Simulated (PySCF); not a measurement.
# Highest orbital energy against ionisation energy along group 16

Calculated with PySCF 2.14, no spin-orbit coupling. Each cell gives −ε(HOMO) / ΔSCF in eV; NIST values include spin-orbit coupling, (s) semi-empirical, (t) theoretical.

| species | UHF | LDA | PBE | PBE0 | r2SCAN | NIST (lowest levels) |
| --- | --- | --- | --- | --- | --- | --- |
| O (aug-cc-pVTZ, non-relativistic) | 14.199 / 12.034 | 7.452 / 14.005 | 7.597 / 14.065 | 9.483 / 13.853 | 7.923 / 13.719 | 13.618 |
| S (aug-cc-pV(T+d)Z, non-relativistic) | 10.331 / 9.243 | 6.177 / 10.569 | 6.163 / 10.434 | 7.425 / 10.409 | 6.422 / 10.381 | 10.360 |
| Se (aug-cc-pVTZ-PP with ECP10MDF, ECP) | 9.451 / 8.544 | 5.783 / 9.845 | 5.687 / 9.603 | 6.842 / 9.598 | 5.972 / 9.649 | 9.752 |
| Te (aug-cc-pVTZ-PP with ECP28MDF, ECP) | 8.487 / 7.734 | 5.383 / 8.989 | 5.254 / 8.721 | 6.273 / 8.722 | 5.489 / 8.735 | 9.010 |
| Po (aug-cc-pVTZ-PP with ECP60MDF, ECP) | 7.953 / 7.266 | 5.141 / 8.602 | 4.975 / 8.303 | 5.927 / 8.284 | 5.171 / 8.249 | 8.418 |

Q: How far is −ε(HOMO) from ΔSCF on average for each method, and why?

A: UHF 1.12 eV; LDA -4.41 eV; PBE -4.29 eV; PBE0 -2.98 eV; r2SCAN -3.95 eV. Hartree-Fock orbital energies lack relaxation and so exceed the ΔSCF value; semilocal functionals have convex E(N) from self-interaction, so their HOMO lies far too high; exact exchange moves hybrids part of the way back.
